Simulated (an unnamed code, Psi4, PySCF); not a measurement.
Noncovalent pair: CH4 (SMILES C) (first 5 atoms) with CH4 (SMILES C); geometry from B3LYP-D3(BJ)/def2-TZVP, rigid monomers moved along the line of their centres of mass till C1···C6 is 3.31 Å.
(charge 0, multiplicity 1):
| atom | x (Å) | y (Å) | z (Å) |
|---|---|---|---|
| C | 0.0422 | -0.1121 | 0.0652 |
| H | -0.0644 | -1.0933 | 0.5255 |
| H | 0.0789 | -0.2194 | -1.0181 |
| H | -0.8074 | 0.5108 | 0.3411 |
| H | 0.9616 | 0.3540 | 0.4163 |
| C | -0.0338 | 0.0897 | 3.3679 |
| H | -0.2500 | 1.0531 | 2.9086 |
| H | -0.7850 | -0.6353 | 3.0579 |
| H | 0.9504 | -0.2503 | 3.0487 |
| H | -0.0503 | 0.1906 | 4.4522 |

Monomers are frozen at their geometry in the pair; levels with a basis set take the counterpoise correction. Rows marked so take none.

Frozen-core correlation. CBS: X⁻³ extrapolation of the correlation energy, Hartree–Fock from the larger set. Rows in 3-21G carry no dispersion term and start afresh at each structure.

Programs: the unnamed code with Gaussian orbitals; Psi4 for SAPT; PySCF for 3-21G rows, the dispersion terms. Each number belongs to the level named beside it.

| level | interaction energy (kcal/mol) |
|---|---|
| HF/aug-cc-pVDZ | 1.53 |
| PBE/def2-TZVPPD | 0.65 |
| PBE-D3(BJ)/def2-TZVPPD | -0.22 |
| B3LYP/3-21G (no counterpoise) | [?] |
| PBE0/def2-TZVPPD | 0.64 |
| PBE0-D4/def2-TZVPPD | -0.06 |
| wB97X-V/def2-TZVPPD | -0.09 |
| MP2/CBS(aug-cc-pVDZ, aug-cc-pVTZ) + ΔCCSD(T)/aug-cc-pVDZ | -0.22 |
| SAPT0/jun-cc-pV(D+d)Z | [?] |

### Question
Some entries are withheld; supply them.

### Answer

- B3LYP/3-21G (no counterpoise), interaction energy (kcal/mol): 0.80
- SAPT0/jun-cc-pV(D+d)Z, interaction energy (kcal/mol): 0.43
